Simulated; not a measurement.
A nudged elastic band was laid between two geometries of C₃H₄F₂ (9 atoms, charge 0, multiplicity 1).

All numbers below come from RKS PBE-D4/def2-SVP.

```yaml
movable_images: 7
climbing_image: yes
spring: 5.0 eV/Å²
optimiser: quadratic models (default)
start_path: IDPP
force_threshold: 0.05 eV/Å
iteration_limit: 60
end_points: relaxed
```

First end point:

```xyz
9
Properties=species:S:1:pos:R:3
C -0.082 -0.910 -0.711
C 0.481 0.195 0.109
F 1.829 0.313 0.067
C -0.200 1.070 0.873
F -1.543 1.017 0.966
H -1.184 -0.928 -0.620
H 0.322 -1.890 -0.382
H 0.189 -0.784 -1.780
H 0.276 1.870 1.460
```

Last end point:

```xyz
9
Properties=species:S:1:pos:R:3
C -0.221 -0.702 -0.891
C 0.353 0.387 -0.057
F 1.249 1.183 -0.687
C 0.078 0.655 1.233
F -0.803 -0.091 1.928
H -0.744 -0.285 -1.777
H -0.940 -1.298 -0.299
H 0.580 -1.374 -1.267
H 0.537 1.480 1.799
```

(1) Which bonds break or form, and what moves?

(2) What energy profile does the band end with?

(3) What is the geometry of the highest image?

(4) What are the harmonic wavenumbers there?

Results:

(1) No bond is made or broken. The dihedral H6–C1–C2–F3 goes from -180 to -59°. The two ends are copies of one structure, up to a mirror image or an exchange of like atoms.

(2) It converged. The highest image is number 4 of 0 to 8, 0.079 eV above the ends, which have the same energy within 2 meV. A vibrational analysis at the climbing image gives one clearly imaginary mode, 176i cm⁻¹: a first-order saddle point.

```json
{"image": "0", "path coordinate (Å)": "0.00", "energy (eV)": "0.000", "dihedral H6–C1–C2–F3 (°)": "-180"}
{"image": "1", "path coordinate (Å)": "0.39", "energy (eV)": "0.012", "dihedral H6–C1–C2–F3 (°)": "-165"}
{"image": "2", "path coordinate (Å)": "0.77", "energy (eV)": "0.040", "dihedral H6–C1–C2–F3 (°)": "-151"}
{"image": "3", "path coordinate (Å)": "1.16", "energy (eV)": "0.068", "dihedral H6–C1–C2–F3 (°)": "-136"}
{"image": "4", "path coordinate (Å)": "1.55", "energy (eV)": "0.079", "dihedral H6–C1–C2–F3 (°)": "-120"}
{"image": "5", "path coordinate (Å)": "1.94", "energy (eV)": "0.068", "dihedral H6–C1–C2–F3 (°)": "-104"}
{"image": "6", "path coordinate (Å)": "2.33", "energy (eV)": "0.040", "dihedral H6–C1–C2–F3 (°)": "-89"}
{"image": "7", "path coordinate (Å)": "2.72", "energy (eV)": "0.012", "dihedral H6–C1–C2–F3 (°)": "-74"}
{"image": "8", "path coordinate (Å)": "3.11", "energy (eV)": "0.000", "dihedral H6–C1–C2–F3 (°)": "-59"}
```

(3) 
```xyz
9
Properties=species:S:1:pos:R:3
C -0.156 -0.786 -0.831
C 0.437 0.323 -0.019
F 1.581 0.860 -0.503
C -0.057 0.824 1.127
F -1.194 0.323 1.651
H -1.180 -0.536 -1.178
H -0.228 -1.727 -0.248
H 0.480 -0.969 -1.716
H 0.405 1.641 1.701
```

(4) 176i, 212, 314, 429, 454, 566, 776, 843, 953, 988, 1162, 1228, 1291, 1358, 1392, 1402, 1732, 2981, 3056, 3100, 3149 cm⁻¹.

Run time: 2.4 min on 1 thread of Arm Neoverse N1, with other jobs on the host, peak memory 0.12 GiB.
